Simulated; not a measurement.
in.yaml

```yaml
crystal:
  periodic: [false, false, false]
  atoms:
    - {symbol: Si, position_ang: [0.000000, 0.000000, 0.000000]}
    - {symbol: P, position_ang: [0.000000, 0.000000, 5.978000]}
basis:
  gaussian: {orbitals: 6-31G}
total_charge: 1
magnetization: {spin_polarized: false, initial_magnetization: 2}
correlation: {method: fic_mrcisd_q, electrons: valence, active_space: {window: {electrons: 6, orbitals: 7}}}
scf: {lower_state_search: off}
```

```sh
$ dft run in.yaml --threads 1 --pin off --events-out ev --progress --plain --max-ram 2393MiB
```

Task: Roughly how long does this take on 1 thread of Arm Neoverse V2, shared host, and how much host memory?

Result: 1.1 s wall and 0.16 GiB.

```
these checks for a lower state are left out or cut short: stability, starts, cluster_reference, orbital_swaps, neighbouring_geometries, increment
280 factors; integrals over basis functions are off by at most 2.8e-4 eV
mean field evaluation 1: about -17108.7946 eV, gradient 1.8e1 eV
mean field evaluation 2: about -17108.7966 eV, gradient 1.8e1 eV
mean field evaluation 4: about -17096.9898 eV, gradient 3.1e1 eV
mean field evaluation 8: about -17108.3603 eV, gradient 2.0e1 eV
mean field evaluation 16: about -17119.9193 eV, gradient 7.4e-1 eV
mean field -17119.94033974 eV, -629.1462031732 hartree, gradient 7.0e-6 eV, S^2 2.000000; 0 other end points of the search recorded, 0 dependent functions left out
reference -17119.94033974 eV, -629.1462031732 hartree; 15, 13 occupied and 11, 13 virtual orbitals, 280 factors
state -17122.55686198 eV, -629.2423585920 hartree
contracted CI cycle   1: correlation 0.00000000 eV, 0.0000000000 hartree, residual 5.31e0 eV
contracted CI cycle   2: correlation -1.05174698 eV, -0.0386509887 hartree, residual 9.83e-1 eV
contracted CI cycle   3: correlation -1.08469145 eV, -0.0398616754 hartree, residual 1.33e-1 eV
contracted CI cycle   4: correlation -1.08525188 eV, -0.0398822711 hartree, residual 1.54e-2 eV
contracted CI cycle   5: correlation -1.08525803 eV, -0.0398824968 hartree, residual 2.56e-3 eV
contracted CI cycle   6: correlation -1.08525824 eV, -0.0398825047 hartree, residual 8.83e-4 eV
state -17122.55686198 eV, -629.2423585920 hartree; corrected -17123.69295929 eV, -629.2841093981 hartree
Total energy: -17123.69295929 eV, -629.2841093981 hartree
Checks for a lower state left out: stability, starts, cluster_reference, orbital_swaps, neighbouring_geometries, increment
```
